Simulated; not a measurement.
## How far each method lies from full CI for GeH$_{4}$⁺, doublet

Geometry: a point of a breathe scan, not a stationary point.

```xyz
5

Ge    0.0000    0.0000    0.0000
H     0.7426    1.3679    1.3661
H    -0.7539   -1.3623    1.3655
H    -0.7399    1.3638   -1.3717
H     0.7512   -1.3694   -1.3599
```

Basis 6-31G (Cartesian d functions). Only valence electrons are correlated (noble-gas cores and the filled d shells of p-block atoms frozen), which leaves 7 electrons in 23 orbitals. Prefix R: restricted or restricted open-shell reference; prefix U: unrestricted. Active spaces: pair = (3e, 3o) about the gap; valence = (7e, 8o) chosen from the atoms' valence shells. No spin–orbit coupling is included, and no scalar relativity.

Full CI is exact within this basis and frozen core; it isn't the basis-set limit. The frozen core follows each run's orbitals, which can shift R against U totals by a few meV for light atoms and by up to 0.1 eV past Ca.

Coupled cluster chose its determinant by trial CCSD, here up to 0.24 eV above the lowest Hartree–Fock solution of its kind, and MP2 stands on that determinant too.

```
UHF ⟨S²⟩                          : 1.552
T1 diagnostic (RCCSD)             : 0.0408
largest doubles amplitude (RCCSD) : 0.170
```

```
                   level  E − E(full CI) (meV)  share of correlation (%)  wall time
                    RMP2                  1657                     59.78          –
                   RCCSD                   242                     94.12          –
                RCCSD(T)                    77                     98.14      3.6 s
                 BCCD(T)                    78                     98.10      3.3 s
                  RCCSDT                    10                     99.76          –
               RCCSDT(Q)                     3                     99.93      7.5 s
     CASSCF (pair space)                  2869                     30.39          –
     NEVPT2 (pair space)                  1372                     66.71      2.5 s
     MRCISD (pair space)                   499                     87.88          –
   MRCISD+Q (pair space)                   106                     97.43      2.7 s
  CASSCF (valence space)                   367                     91.09          –
  NEVPT2 (valence space)                    77                     98.13      2.8 s
  MRCISD (valence space)                     8                     99.80          –
MRCISD+Q (valence space)                     5                     99.88      3.5 s
```

The correlation energy at full CI, counted from the determinant under the R cluster runs, is -4.122 eV. That run took 30 s on 1 thread of Arm Neoverse V2, shared host over 3,921,185 determinants.

Run but not shown, since their state or frozen core can't be matched to the reference's or they repeat it: RHF, UHF, UMP2, CISD, UCCSD, UCCSD(T), UCCSDT, UCCSDT(Q).

Times hold each run's SCF and search for its determinant on a shared host, so for small cases they say little of a method's own cost; they ran on 1 thread of Arm Neoverse V2.

The full-CI state has the irrep A1 of C2v, in the program's axes (one component, if the state is degenerate).

Natural occupations of full CI about the gap: 1.944 1.794 1.794 1.051 0.205 0.069 0.066 0.066 0.003 0.003; effectively unpaired electrons, Σ n²(2−n)², 1.47.
